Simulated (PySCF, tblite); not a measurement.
# C₃H₈S: protonation, NMR shifts

Aim: compute the protonation, NMR shifts of C₃H₈S (`CCSC`).

Programs: tblite 0.8.0 and PySCF 2.14.0, with routines of our own; each step states its level. All values are computed. Atoms count from 0.

## Step 1: The starting structure

12 atoms, charge 0, multiplicity 1; geometry from: start built from the parent or by distance geometry.

## Step 2: Relaxing the molecule with GFN2-xTB

The job: settings as JSON, then the geometry in Å.

```
{"job": {"kind": "relax", "xc": "GFN2-xTB", "basis": "xTB"}, "charge": 0, "multiplicity": 1}
C     -1.346700     0.370100     0.534300
C     -0.823700    -0.485100    -0.599200
S      0.713300    -1.392600    -0.076400
C      1.858300     0.013300    -0.038100
H     -2.308000     0.831300     0.232000
H     -1.580700    -0.211600     1.432500
H     -0.677600     1.194400     0.789500
H     -1.550500    -1.234500    -0.845900
H     -0.598600     0.096900    -1.471300
H      1.604700     0.674400     0.807700
H      1.852900     0.540400    -0.971400
H      2.859000    -0.398500     0.154400
```

Run with:

```console
> OMP_NUM_THREADS=1 python redox_run.py task.json out
```

One launch serves the whole session: the jobs run in the order shown.

The program printed:

```text
step      E/eV     max force
  0    -373.73847    1.110
  1    -373.78524    0.360
  2    -373.79225    0.202
  3    -373.79735    0.194
  4    -373.80020    0.136
  5    -373.80122    0.071
  6    -373.80162    0.055
  7    -373.80195    0.058
  8    -373.80219    0.046
  9    -373.80233    0.039
 10    -373.80241    0.022
 11    -373.80245    0.019
 12    -373.80248    0.014
 13    -373.80250    0.015
 14    -373.80253    0.014
 15    -373.80256    0.016
 16    -373.80259    0.021
 17    -373.80264    0.026
 18    -373.80271    0.028
 19    -373.80279    0.026
 20    -373.80285    0.018
 21    -373.80287    0.014
 22    -373.80289    0.013
 23    -373.80291    0.014
 24    -373.80292    0.016
 25    -373.80294    0.012
 26    -373.80295    0.008
```

The steps of the relaxation:

| step | energy from step 0 (eV) | largest force (eV/Å) |
| --- | --- | --- |
| 0 | 0.0000 | 1.1095 |
| 1 | -0.0468 | 0.3604 |
| 2 | -0.0538 | 0.2020 |
| 3 | -0.0589 | 0.1943 |
| 4 | -0.0617 | 0.1360 |
| 5 | -0.0627 | 0.0706 |
| 6 | -0.0632 | 0.0553 |
| 7 | -0.0635 | 0.0577 |
| 8 | -0.0637 | 0.0458 |
| 9 | -0.0639 | 0.0385 |
| 10 | -0.0639 | 0.0221 |
| 11 | -0.0640 | 0.0190 |
| 12 | -0.0640 | 0.0143 |
| 13 | -0.0640 | 0.0146 |
| 14 | -0.0641 | 0.0136 |
| 15 | -0.0641 | 0.0157 |
| 16 | -0.0641 | 0.0214 |
| 17 | -0.0642 | 0.0259 |
| 18 | -0.0642 | 0.0279 |
| 19 | -0.0643 | 0.0262 |
| 20 | -0.0644 | 0.0180 |
| 21 | -0.0644 | 0.0140 |
| 22 | -0.0644 | 0.0128 |
| 23 | -0.0644 | 0.0137 |
| 24 | -0.0644 | 0.0164 |
| 25 | -0.0645 | 0.0124 |
| 26 | -0.0645 | 0.0081 |

Close pairs (by a distance rule), those that changed most:

```csv
bond,before (Å),after (Å),change (Å)
C1–S2,1.860,1.826,-0.034
C0–H4,1.108,1.088,-0.020
C1–H8,1.072,1.091,+0.018
C3–H9,1.103,1.086,-0.017
C1–H7,1.073,1.090,+0.017
C3–H10,1.072,1.087,+0.015
C3–H11,1.099,1.085,-0.014
C0–H5,1.095,1.088,-0.008
```

The end geometry stands in the next job.

## Step 3: Harmonic vibrations with GFN2-xTB

The job: settings as JSON, then the geometry in Å.

```
{"job": {"kind": "ir", "xc": "GFN2-xTB", "basis": "xTB"}, "charge": 0, "multiplicity": 1}
C     -1.385610     0.387039     0.537615
C     -0.822969    -0.477788    -0.574185
S      0.695210    -1.367371    -0.087995
C      1.875262     0.010983    -0.024696
H     -2.327388     0.830751     0.220382
H     -1.564024    -0.213478     1.426605
H     -0.698857     1.191485     0.791834
H     -1.524965    -1.266072    -0.844533
H     -0.588780     0.110465    -1.462281
H      1.630528     0.676719     0.797754
H      1.860303     0.543922    -0.971493
H      2.853687    -0.428024     0.138940
```

The program printed:

```text
mode    cm-1     km/mol
  1      69.7      2.14
  2     148.9      1.11
  3     207.9      0.45
  4     255.4      0.84
  5     329.5      1.38
  6     674.7      1.89
  7     731.8     10.69
  8     782.8      7.72
  9     936.7      9.08
 10     941.5      2.66
 11    1015.9      7.26
 12    1046.1      8.36
 13    1078.3      3.08
 14    1230.2      2.04
 15    1259.0     20.11
 16    1316.5      2.63
 17    1404.8      4.33
 18    1444.3      2.75
 19    1450.2      3.34
 20    1457.6      5.65
 21    1491.6      5.27
 22    1497.5      1.85
 23    2970.8     19.47
 24    3001.9      6.45
 25    3020.4      8.90
 26    3024.3     35.63
 27    3026.5      9.86
 28    3037.2     30.93
 29    3043.2     16.32
 30    3063.4      5.10
ZPE 268.913  H(298)-E 287.804  G(298)-E 191.918 kJ/mol  S 321.60 J/(mol K)
```

The strongest bands and the atoms that carry them (share of the mass-weighted mode):

```csv
cm⁻¹,km/mol,atoms
732,10.7,"C3 52 %, S2 31 %"
937,9.1,"H11 31 %, H10 31 %, C3 13 %"
1259,20.1,"H7 38 %, H8 32 %, C1 19 %"
2971,19.5,H8 92 %
3024,35.6,H4 84 %
3026,9.9,H9 82 %
3037,30.9,H6 79 %
3043,16.3,H5 89 %
```

## Step 4: Optimising the geometry at PBE0-D3(BJ)/def2-SVP

Settings changed since step 3:

```diff
@@ -1,2 +1,2 @@
-{"job": {"kind": "ir", "xc": "GFN2-xTB", "basis": "xTB"}, "charge": 0, "multiplicity": 1}
+{"job": {"xc": "PBE0", "basis": "def2-SVP", "d3": "d3bj", "grid": 1, "kind": "geom"}, "charge": 0, "multiplicity": 1}
 C     -1.385610     0.387039     0.537615
```

The program printed:

```text
step   0  E = -516.83059227  max force = 0.013772
step   1  E = -516.83205285  max force = 0.003548
step   2  E = -516.83208675  max force = 0.000238
step   3  E = -516.83208813  max force = 0.000145
optimisation converged
```

Wall time 13 s (1 thread of Arm Neoverse V2, shared host).

Along the way:

```
step  energy from step 0 (eV)  largest force component (eV/Å)
   0                   0.0000                          0.7082
   1                  -0.0397                          0.1824
   2                  -0.0407                          0.0122
   3                  -0.0407                          0.0075
```

Distances of close pairs at the start and the end, largest changes first:

| bond | before (Å) | after (Å) | change (Å) |
| --- | --- | --- | --- |
| C3–H10 | 1.087 | 1.101 | +0.015 |
| C3–H11 | 1.085 | 1.099 | +0.014 |
| C3–H9 | 1.086 | 1.100 | +0.014 |
| C0–H4 | 1.088 | 1.102 | +0.014 |
| C0–H6 | 1.088 | 1.101 | +0.013 |
| C0–H5 | 1.088 | 1.100 | +0.012 |
| C1–H8 | 1.091 | 1.103 | +0.012 |
| C1–H7 | 1.090 | 1.101 | +0.012 |

The next job starts from the end point, and lists it.

```csv
at the end point,value
point group (found at 0.08 Å tolerance),C1
"rotational constants (GHz, main isotopes)","9.718, 3.885, 3.183"
dipole moment (D),1.59
```

## Step 5: Harmonic vibrations (C3H8S): PBE0-D3(BJ)/def2-SVP

The job: settings as JSON, then the geometry in Å.

```
{"job": {"xc": "PBE0", "basis": "def2-SVP", "d3": "d3bj", "grid": 2, "kind": "hessian"}, "charge": 0, "multiplicity": 1}
C     -1.388092     0.370296     0.561187
C     -0.820213    -0.482626    -0.558106
S      0.711539    -1.364295    -0.147682
C      1.873611     0.012789    -0.054436
H     -2.338549     0.834462     0.252163
H     -1.574061    -0.235970     1.460031
H     -0.701323     1.183863     0.840455
H     -1.525313    -1.282741    -0.833550
H     -0.649379     0.112911    -1.470743
H      1.641699     0.702011     0.771093
H      1.908517     0.571807    -1.002476
H      2.865876    -0.422440     0.129329
```

The program printed:

```text
coarse grid: 9848 points
cycle   1  E = -516.7580638637  dE =  7.925e-02  |g| = 2.570e-01  |ddm| = 3.246e+00
cycle   2  E = -516.7620667146  dE = -4.003e-03  |g| = 2.476e-01  |ddm| = 6.640e-01
cycle   3  E = -516.7783103071  dE = -1.624e-02  |g| = 2.953e-02  |ddm| = 2.672e-01
cycle   4  E = -516.7785139567  dE = -2.036e-04  |g| = 1.271e-02  |ddm| = 6.124e-02
cycle   5  E = -516.7785587974  dE = -4.484e-05  |g| = 3.043e-03  |ddm| = 2.127e-02
cycle   6  E = -516.7785610234  dE = -2.226e-06  |g| = 7.073e-04  |ddm| = 3.759e-03
final grid: 88352 points
cycle   7  E = -516.8321184570  dE = -1.387e-05  |g| = 8.011e-03  |ddm| = 2.252e-02
cycle   8  E = -516.8321086957  dE =  9.761e-06  |g| = 1.003e-02  |ddm| = 1.713e-02
cycle   9  E = -516.8321352738  dE = -2.658e-05  |g| = 4.191e-04  |ddm| = 1.001e-02
cycle  10  E = -516.8321353206  dE = -4.678e-08  |g| = 1.060e-04  |ddm| = 5.654e-04
cycle  11  E = -516.8321353231  dE = -2.543e-09  |g| = 3.291e-05  |ddm| = 1.210e-04
cycle  12  E = -516.8321353234  dE = -2.692e-10  |g| = 9.290e-06  |ddm| = 4.774e-05
cycle  13  E = -516.8321353234  dE = -2.569e-11  |g| = 2.461e-06  |ddm| = 1.254e-05
converged SCF energy = -516.8321353234

mode    cm-1
  1      90.7
  2     166.6
  3     217.0
  4     284.8
  5     356.3
  6     678.3
  7     752.9
  8     758.6
  9     947.8
 10     961.5
 11     995.3
 12    1066.2
 13    1087.3
 14    1266.2
 15    1285.6
 16    1334.7
 17    1389.1
 18    1436.4
 19    1441.5
 20    1455.0
 21    1463.9
 22    1472.4
 23    3051.5
 24    3055.9
 25    3066.1
 26    3128.9
 27    3147.0
 28    3155.4
 29    3164.6
 30    3178.1
ZPE 274.277  H(298)-E 292.736  G(298)-E 197.791 kJ/mol  S 318.45 J/(mol K)
```

It took 2.6 min on 1 thread of Arm Neoverse V2, shared host; peak memory 1.4 GiB.

Zero-point energy 274.28 kJ/mol (xTB gave 268.91).

## Step 6: Single point (C₃H₈S): wB97X-D3(BJ)/def2-TZVP

Geometry: PBE0-D3(BJ)/def2-SVP.

Settings changed since step 5:

```diff
@@ -1,2 +1,2 @@
-{"job": {"xc": "PBE0", "basis": "def2-SVP", "d3": "d3bj", "grid": 2, "kind": "hessian"}, "charge": 0, "multiplicity": 1}
+{"job": {"kind": "sp", "xc": "wB97X", "basis": "def2-TZVP", "d3": "d3bj", "grid": 2}, "charge": 0, "multiplicity": 1}
 C     -1.388092     0.370296     0.561187
```

The program printed:

```text
coarse grid: 9848 points
cycle   1  E = -517.4563120523  dE =  2.297e-01  |g| = 2.398e-01  |ddm| = 2.297e+00
cycle   2  E = -517.4721345461  dE = -1.582e-02  |g| = 1.434e-01  |ddm| = 3.460e-01
cycle   3  E = -517.4767794217  dE = -4.645e-03  |g| = 3.431e-02  |ddm| = 1.198e-01
cycle   4  E = -517.4771137474  dE = -3.343e-04  |g| = 8.512e-03  |ddm| = 3.406e-02
cycle   5  E = -517.4771414010  dE = -2.765e-05  |g| = 3.102e-03  |ddm| = 1.366e-02
cycle   6  E = -517.4771447813  dE = -3.380e-06  |g| = 8.809e-04  |ddm| = 4.532e-03
final grid: 88352 points
cycle   7  E = -517.4710344158  dE = -3.260e-05  |g| = 3.289e-03  |ddm| = 2.303e-02
cycle   8  E = -517.4710356118  dE = -1.196e-06  |g| = 2.622e-03  |ddm| = 3.847e-03
cycle   9  E = -517.4710371275  dE = -1.516e-06  |g| = 1.879e-04  |ddm| = 1.605e-03
cycle  10  E = -517.4710371457  dE = -1.818e-08  |g| = 8.340e-05  |ddm| = 4.504e-04
cycle  11  E = -517.4710371481  dE = -2.385e-09  |g| = 2.682e-05  |ddm| = 1.153e-04
converged SCF energy = -517.4710371481
```

It took 8.2 s on 1 thread of Arm Neoverse V2, shared host; peak memory 0.65 GiB.

## Step 7: Geometry optimisation with GFN2-xTB

This step treats C₃H₉S+, `CC[SH+]C`.

The job: settings as JSON, then the geometry in Å.

```
{"job": {"kind": "relax", "xc": "GFN2-xTB", "basis": "xTB"}, "charge": 1, "multiplicity": 1}
C     -1.371800     0.364200     0.555900
C     -0.830900    -0.474000    -0.581100
S      0.729000    -1.371900    -0.144500
C      1.871100     0.027400    -0.075000
H     -2.341800     0.830600     0.263500
H     -1.585100    -0.237700     1.451300
H     -0.700900     1.189700     0.829400
H     -1.513900    -1.273700    -0.828500
H     -0.640400     0.106100    -1.472000
H      1.632300     0.699300     0.776400
H      1.901600     0.567800    -1.009300
H      2.857400    -0.429200     0.129200
H      1.243200    -1.777200    -1.330000
```

The program printed:

```text
step      E/eV     max force
  0    -375.33740    1.232
  1    -375.38248    0.468
  2    -375.40042    0.473
  3    -375.41571    0.464
  4    -375.43157    0.391
  5    -375.44269    0.268
  6    -375.45013    0.174
  7    -375.45461    0.173
  8    -375.45804    0.157
  9    -375.46030    0.137
 10    -375.46143    0.084
 11    -375.46205    0.057
 12    -375.46257    0.057
 13    -375.46309    0.075
 14    -375.46345    0.061
 15    -375.46362    0.036
 16    -375.46373    0.027
 17    -375.46385    0.040
 18    -375.46403    0.055
 19    -375.46426    0.057
 20    -375.46450    0.050
 21    -375.46475    0.060
 22    -375.46508    0.064
 23    -375.46559    0.097
 24    -375.46624    0.106
 25    -375.46676    0.068
 26    -375.46703    0.048
 27    -375.46717    0.041
 28    -375.46731    0.041
 29    -375.46745    0.039
 30    -375.46754    0.022
 31    -375.46758    0.016
 32    -375.46761    0.016
 33    -375.46765    0.022
 34    -375.46770    0.025
 35    -375.46776    0.027
 36    -375.46780    0.018
 37    -375.46784    0.016
 38    -375.46787    0.019
 39    -375.46790    0.017
 40    -375.46793    0.017
 41    -375.46797    0.016
 42    -375.46800    0.018
 43    -375.46806    0.025
 44    -375.46811    0.026
 45    -375.46816    0.017
 46    -375.46820    0.014
 47    -375.46822    0.009
```

Along the way: (not every step is listed)

```csv
step,energy from step 0 (eV),largest force (eV/Å)
0,0.0000,1.2324
1,-0.0451,0.4681
2,-0.0630,0.4735
3,-0.0783,0.4635
4,-0.0942,0.3910
5,-0.1053,0.2676
6,-0.1127,0.1743
7,-0.1172,0.1733
8,-0.1206,0.1566
11,-0.1246,0.0573
14,-0.1261,0.0610
17,-0.1264,0.0396
20,-0.1271,0.0504
23,-0.1282,0.0968
26,-0.1296,0.0483
29,-0.1300,0.0387
32,-0.1302,0.0159
35,-0.1304,0.0273
38,-0.1305,0.0194
41,-0.1306,0.0155
42,-0.1306,0.0182
43,-0.1307,0.0255
44,-0.1307,0.0264
45,-0.1308,0.0170
46,-0.1308,0.0145
47,-0.1308,0.0095
```

Distances of close pairs at the start and the end, largest changes first:

```csv
bond,before (Å),after (Å),change (Å)
C0–H4,1.115,1.088,-0.028
C3–H9,1.111,1.087,-0.024
C3–H11,1.106,1.087,-0.019
C0–H5,1.100,1.087,-0.013
C0–H6,1.098,1.086,-0.012
C1–H7,1.080,1.090,+0.010
C1–H8,1.080,1.089,+0.009
S2–C3,1.808,1.815,+0.007
```

The final coordinates are the input of the step that follows.

## Step 8: Infrared spectrum with GFN2-xTB

The job: settings as JSON, then the geometry in Å.

```
{"job": {"kind": "ir", "xc": "GFN2-xTB", "basis": "xTB"}, "charge": 1, "multiplicity": 1}
C     -1.392276     0.357721     0.536857
C     -0.822227    -0.469244    -0.595007
S      0.724996    -1.324412    -0.056250
C      1.928181     0.034515    -0.052735
H     -2.354567     0.759560     0.228056
H     -1.555484    -0.248172     1.424382
H     -0.749105     1.195645     0.791197
H     -1.507854    -1.270120    -0.871485
H     -0.591259     0.137558    -1.469155
H      1.746803     0.641926     0.830160
H      1.842747     0.636502    -0.952302
H      2.921734    -0.400436     0.020455
H      1.058247    -1.829509    -1.268922
```

The program printed:

```text
mode    cm-1     km/mol
  1      71.0      0.96
  2     160.8      0.05
  3     200.7      0.14
  4     248.5      1.63
  5     307.8      0.52
  6     622.7      0.58
  7     706.9      4.86
  8     746.1     17.25
  9     787.6      4.60
 10     797.3      7.04
 11     930.1     11.83
 12    1000.0      9.79
 13    1002.2     24.86
 14    1033.8      7.33
 15    1092.9      0.24
 16    1204.6      0.85
 17    1225.8     15.16
 18    1322.1      8.02
 19    1396.9      2.20
 20    1402.5     42.83
 21    1416.5     23.57
 22    1422.3     10.85
 23    1470.3      9.43
 24    1473.6     20.71
 25    2271.9     69.57
 26    3007.1      1.60
 27    3010.6      0.92
 28    3047.7      9.14
 29    3053.7      2.00
 30    3055.1      6.59
 31    3062.5      3.75
 32    3063.2      7.31
 33    3064.8      2.37
ZPE 291.169  H(298)-E 310.670  G(298)-E 213.805 kJ/mol  S 324.89 J/(mol K)
```

The strongest bands and the atoms that carry them (share of the mass-weighted mode):

```csv
cm⁻¹,km/mol,atoms
746,17.2,"H12 55 %, C3 15 %"
930,11.8,"H11 34 %, H10 28 %, C3 13 %"
1002,24.9,"H4 22 %, H9 14 %, C0 13 %, H12 10 %"
1226,15.2,"H7 39 %, H8 37 %, C1 15 %"
1402,42.8,"H10 18 %, H7 14 %, H8 14 %, H9 11 %"
1416,23.6,"H11 30 %, H9 26 %, H7 10 %"
1474,20.7,"H4 48 %, H6 34 %, H5 13 %"
2272,69.6,H12 97 %
```

## Step 9: Geometry optimisation at PBE0-D3(BJ)/def2-SVP

This step treats C₃H₉S+, `CC[SH+]C`.

Settings changed since step 8:

```diff
@@ -1,2 +1,2 @@
-{"job": {"kind": "ir", "xc": "GFN2-xTB", "basis": "xTB"}, "charge": 1, "multiplicity": 1}
+{"job": {"xc": "PBE0", "basis": "def2-SVP", "d3": "d3bj", "grid": 1, "kind": "geom"}, "charge": 1, "multiplicity": 1}
 C     -1.392276     0.357721     0.536857
```

The program printed:

```text
step   0  E = -517.15976316  max force = 0.012215
step   1  E = -517.16155414  max force = 0.003235
step   2  E = -517.16159590  max force = 0.000315
step   3  E = -517.16159774  max force = 0.000274
optimisation converged
```

It took 15 s on 1 thread of Arm Neoverse V2, shared host.

The steps of the relaxation:

```csv
step,energy from step 0 (eV),largest force component (eV/Å)
0,0.0000,0.6281
1,-0.0487,0.1664
2,-0.0499,0.0162
3,-0.0499,0.0141
```

Close pairs (by a distance rule), those that changed most:

| bond | before (Å) | after (Å) | change (Å) |
| --- | --- | --- | --- |
| C1–S2 | 1.848 | 1.831 | -0.017 |
| C0–H6 | 1.086 | 1.099 | +0.013 |
| S2–C3 | 1.815 | 1.802 | -0.013 |
| C0–H5 | 1.087 | 1.100 | +0.013 |
| C0–H4 | 1.088 | 1.100 | +0.012 |
| C3–H11 | 1.087 | 1.099 | +0.012 |
| C3–H10 | 1.086 | 1.097 | +0.012 |
| C1–H7 | 1.090 | 1.101 | +0.011 |

The final coordinates are the input of the step that follows.

```
                         at the end point                value
  point group (found at 0.08 Å tolerance)                   C1
rotational constants (GHz, main isotopes)  9.567, 3.737, 3.117
```

## Step 10: Harmonic vibrations (C₃H₉S+): PBE0-D3(BJ)/def2-SVP

The job: settings as JSON, then the geometry in Å.

```
{"job": {"xc": "PBE0", "basis": "def2-SVP", "d3": "d3bj", "grid": 2, "kind": "hessian"}, "charge": 1, "multiplicity": 1}
C     -1.379214     0.370642     0.568954
C     -0.844785    -0.445240    -0.588591
S      0.710176    -1.293050    -0.125416
C      1.946394     0.017319    -0.070097
H     -2.349628     0.791051     0.266488
H     -1.548308    -0.243521     1.465247
H     -0.727171     1.217796     0.825776
H     -1.515197    -1.277658    -0.854554
H     -0.641804     0.152187    -1.489554
H      1.750535     0.600738     0.839400
H      1.893120     0.646392    -0.967780
H      2.927069    -0.470370     0.019855
H      1.027123    -1.843899    -1.325201
```

The program printed:

```text
coarse grid: 10464 points
cycle   1  E = -517.0790073983  dE =  4.194e-01  |g| = 3.138e-01  |ddm| = 3.292e+00
cycle   2  E = -517.0811618142  dE = -2.154e-03  |g| = 3.121e-01  |ddm| = 8.654e-01
cycle   3  E = -517.1080892125  dE = -2.693e-02  |g| = 3.192e-02  |ddm| = 3.963e-01
cycle   4  E = -517.1083156937  dE = -2.265e-04  |g| = 1.335e-02  |ddm| = 3.972e-02
cycle   5  E = -517.1083612377  dE = -4.554e-05  |g| = 2.730e-03  |ddm| = 1.491e-02
cycle   6  E = -517.1083631918  dE = -1.954e-06  |g| = 6.794e-04  |ddm| = 3.240e-03
final grid: 93720 points
cycle   7  E = -517.1616078897  dE = -1.580e-05  |g| = 7.671e-03  |ddm| = 2.414e-02
cycle   8  E = -517.1616014743  dE =  6.415e-06  |g| = 9.112e-03  |ddm| = 1.533e-02
cycle   9  E = -517.1616233025  dE = -2.183e-05  |g| = 4.044e-04  |ddm| = 8.611e-03
cycle  10  E = -517.1616233508  dE = -4.828e-08  |g| = 9.143e-05  |ddm| = 5.489e-04
cycle  11  E = -517.1616233527  dE = -1.900e-09  |g| = 3.245e-05  |ddm| = 1.093e-04
cycle  12  E = -517.1616233529  dE = -2.676e-10  |g| = 8.327e-06  |ddm| = 3.981e-05
cycle  13  E = -517.1616233529  dE = -1.751e-11  |g| = 1.997e-06  |ddm| = 1.008e-05
converged SCF energy = -517.1616233529

mode    cm-1
  1      89.9
  2     179.5
  3     212.4
  4     272.6
  5     328.1
  6     619.0
  7     709.5
  8     757.8
  9     787.1
 10     858.0
 11     963.5
 12     987.3
 13    1078.8
 14    1089.4
 15    1126.3
 16    1259.8
 17    1291.6
 18    1342.3
 19    1400.3
 20    1428.2
 21    1435.0
 22    1440.9
 23    1463.9
 24    1469.4
 25    2664.3
 26    3075.6
 27    3083.3
 28    3098.0
 29    3171.5
 30    3178.6
 31    3188.1
 32    3213.7
 33    3226.8
ZPE 302.001  H(298)-E 320.989  G(298)-E 225.184 kJ/mol  S 321.33 J/(mol K)
```

Wall time 3.2 min (1 thread of Arm Neoverse V2, shared host); peak memory 1.6 GiB.

Zero-point energy 302.00 kJ/mol (xTB gave 291.17).

## Step 11: Single point (C3H9S+): wB97X-D3(BJ)/def2-TZVP

Geometry: PBE0-D3(BJ)/def2-SVP.

Settings changed since step 10:

```diff
@@ -1,2 +1,2 @@
-{"job": {"xc": "PBE0", "basis": "def2-SVP", "d3": "d3bj", "grid": 2, "kind": "hessian"}, "charge": 1, "multiplicity": 1}
+{"job": {"kind": "sp", "xc": "wB97X", "basis": "def2-TZVP", "d3": "d3bj", "grid": 2}, "charge": 1, "multiplicity": 1}
 C     -1.379214     0.370642     0.568954
```

The program printed:

```text
coarse grid: 10464 points
cycle   1  E = -517.7692953226  dE =  6.130e-01  |g| = 3.583e-01  |ddm| = 2.354e+00
cycle   2  E = -517.8027927249  dE = -3.350e-02  |g| = 2.052e-01  |ddm| = 4.865e-01
cycle   3  E = -517.8121434028  dE = -9.351e-03  |g| = 2.975e-02  |ddm| = 1.564e-01
cycle   4  E = -517.8124273648  dE = -2.840e-04  |g| = 1.113e-02  |ddm| = 4.800e-02
cycle   5  E = -517.8124603084  dE = -3.294e-05  |g| = 2.893e-03  |ddm| = 1.125e-02
cycle   6  E = -517.8124633770  dE = -3.069e-06  |g| = 1.026e-03  |ddm| = 3.946e-03
final grid: 93720 points
cycle   7  E = -517.8059148107  dE = -3.428e-05  |g| = 3.405e-03  |ddm| = 2.239e-02
cycle   8  E = -517.8059161956  dE = -1.385e-06  |g| = 2.569e-03  |ddm| = 3.665e-03
cycle   9  E = -517.8059175677  dE = -1.372e-06  |g| = 1.805e-04  |ddm| = 1.624e-03
cycle  10  E = -517.8059175835  dE = -1.574e-08  |g| = 8.269e-05  |ddm| = 3.527e-04
cycle  11  E = -517.8059175857  dE = -2.241e-09  |g| = 2.386e-05  |ddm| = 8.854e-05
converged SCF energy = -517.8059175857
```

Run time: 9 s. Hardware: 1 thread of Arm Neoverse V2, shared host; peak memory 0.64 GiB.

(Part 1 of 2 ends here.)
